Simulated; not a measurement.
Nudged elastic band run: H3O2

The input (input.yaml):

```yaml
crystal:
  periodic: [false, false, false]
  atoms:
    - { symbol: H, position_ang: [0.00653, -1.298382, 1.162802] }
    - { symbol: H, position_ang: [0.278446, -1.720648, 1.733267] }
    - { symbol: O, position_ang: [-0.722717, 0.235564, -0.751253] }
    - { symbol: O, position_ang: [0.295275, 1.072752, -0.706823] }
    - { symbol: H, position_ang: [0.142466, 1.710714, -1.437994] }
magnetization:
  spin_polarized: true
  initial_magnetization: 1
basis:
  gaussian: { orbitals: def2-SVP }
hamiltonian:
  xc: r2scan
  dispersion: d4
neb:
  order_check: false
  images: 5
  f_tol: 0.05
  max_iterations: 60
  initial_path: linear
  final_atoms:
    - { symbol: H, position_ang: [-0.10281201, -0.94759137, 0.77122159] }
    - { symbol: H, position_ang: [0.54141934, -0.88243044, 1.17530463] }
    - { symbol: O, position_ang: [-1.03152669, 0.246817, -0.97823819] }
    - { symbol: O, position_ang: [0.04052003, 0.99532604, -0.85408362] }
    - { symbol: H, position_ang: [0.55239932, 0.58787877, -0.1142054] }
```

Command:

```bash
$ dft run input.yaml --threads 1 --pin off --max-ram 2048MiB --backend cpu --events-out ev --progress --plain --runs-dir out
```

Output, in part (warnings, iteration lines, the closing report on the highest movable image, with atoms numbered from 0):

```
NEB end point (image 0): max|allowed force component| = 2.478e-2 eV/Å (the criterion of neb.relax_end_points is 1.000e-2)
NEB end point (image 6): max|allowed force component| = 3.077e-2 eV/Å (the criterion of neb.relax_end_points is 1.000e-2)
NEB iter   1: max|band force component| = 4.547e-1 eV/Å  barrier→ = 0.0446 eV  barrier← = 0.1061 eV  CI = image 3  Δτ_max = 0.1996 Å  (330 SCF iters)
NEB iter   2: max|band force component| = 2.777e-1 eV/Å  barrier→ = 0.0286 eV  barrier← = 0.0901 eV  CI = image 3  Δτ_max = 0.0764 Å  (177 SCF iters)
NEB iter   3: max|band force component| = 1.351e-1 eV/Å  barrier→ = 0.0251 eV  barrier← = 0.0865 eV  CI = image 3  Δτ_max = 0.1279 Å  (166 SCF iters)
NEB iter   4: max|band force component| = 1.484e-1 eV/Å  barrier→ = 0.0222 eV  barrier← = 0.0836 eV  CI = image 3  Δτ_max = 0.0596 Å  (177 SCF iters)
NEB iter   5: max|band force component| = 9.167e-2 eV/Å  barrier→ = 0.0217 eV  barrier← = 0.0832 eV  CI = image 3  Δτ_max = 0.0217 Å  (172 SCF iters)
NEB iter   6: max|band force component| = 3.158e-2 eV/Å  barrier→ = 0.0216 eV  barrier← = 0.0831 eV  CI = image 3  Δτ_max = 0.0000 Å  (413 SCF iters)
Total energy: -4132.86475096 eV, -151.8799782416 hartree
Atom 0 at     0.502703    -1.552657     0.128410 Å, force     0.003106    -0.001672    -0.000111 eV/Å
Atom 1 at     1.084169    -2.035936     0.062116 Å, force    -0.002886     0.002531     0.000181 eV/Å
Atom 2 at    -1.172443     0.413145     0.025294 Å, force    -0.000025     0.001823     0.004118 eV/Å
Atom 3 at    -0.368823     1.415452     0.322725 Å, force     0.002955     0.000641    -0.022786 eV/Å
Atom 4 at    -0.045606     1.759996    -0.538546 Å, force    -0.003151    -0.003322     0.018598 eV/Å
Dipole moment:     0.232671     0.311038    -0.293710 e Å
```

The run converged. Another band between the same ends (5 images) ends at a top of the same energy, where a vibrational analysis finds 1 clearly imaginary mode.

Final band:

```
image  path coordinate (Å)  energy (kcal/mol)
    0                 0.00                0.0
    1                 0.34                0.1
    2                 0.68                0.3
    3                 1.02                0.5
    4                 1.65               -0.1
    5                 2.27               -0.7
    6                 2.89               -1.4
```

Run time: 2.3 min on 1 CPU thread of a shared host.
